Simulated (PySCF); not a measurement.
**Complexes of chloride**

Gas-phase complexes of chloride (charge -1), each in one structure from a short search with a few starts, optimised by PBE0-D3(BJ)/def2-SVPD or PBE0-D3(BJ)/def2-TZVPD; other ways of binding may lie lower. Energies in kcal/mol, wB97M-D3(BJ)/def2-TZVPD, counterpoise-corrected (PySCF): interaction is complex less parts frozen as they stand in it, binding adds what it costs to deform them. Contacts are written partner···chloride; electrostatic, Pauli and orbital are terms of the uncorrected same energy, whose rest is dispersion or correlation.

Frequency runs check only 5 of the 7 structures; these show no clear imaginary mode.

Order these partners of chloride by binding energy, strongest first: sulfur trioxide, fluoromethane, hydrogen sulfide, hydrogen fluoride, carbon dioxide, acetylene, formic acid.

sulfur trioxide (-46.5), hydrogen fluoride (-23.2), formic acid (-20.8), hydrogen sulfide (-11.8), acetylene (-10.2), fluoromethane (-9.2), carbon dioxide (-6.9).
```json
{"partner": "sulfur trioxide", "contact": "S···Cl", "distance (Å)": "2.23", "binding": "-46.5", "interaction": "-65.2", "electrostatic": "-102.7", "Pauli": "143.9", "orbital": "-104.8"}
{"partner": "hydrogen fluoride", "contact": "H···Cl", "distance (Å)": "1.87", "binding": "-23.2", "interaction": "-25.3", "electrostatic": "-30.3", "Pauli": "23.3", "orbital": "-17.9"}
{"partner": "formic acid", "contact": "H···Cl", "distance (Å)": "1.84", "binding": "-20.8", "interaction": "-26.3", "electrostatic": "-32.2", "Pauli": "31.3", "orbital": "-24.5"}
{"partner": "hydrogen sulfide", "contact": "H···Cl", "distance (Å)": "1.93", "binding": "-11.8", "interaction": "-14.2", "electrostatic": "-23.9", "Pauli": "33.5", "orbital": "-23.0"}
{"partner": "acetylene", "contact": "H···Cl", "distance (Å)": "2.21", "binding": "-10.2", "interaction": "-10.9", "electrostatic": "-14.1", "Pauli": "13.9", "orbital": "-10.0"}
{"partner": "fluoromethane", "contact": "C···Cl", "distance (Å)": "3.21", "binding": "-9.2", "interaction": "-9.3", "electrostatic": "-11.4", "Pauli": "6.8", "orbital": "-4.0"}
{"partner": "carbon dioxide", "contact": "C···Cl", "distance (Å)": "2.77", "binding": "-6.9", "interaction": "-10.2", "electrostatic": "-19.3", "Pauli": "18.3", "orbital": "-8.3"}
```

Run times: 12 timed runs behind this (inputs of 3 to 6 atoms) took 5.4 s to 5.7 min of wall time each (median 35 s), on one thread of various AMD EPYC, Arm Neoverse and Intel Xeon processors. The hosts were shared, so the times are rough.
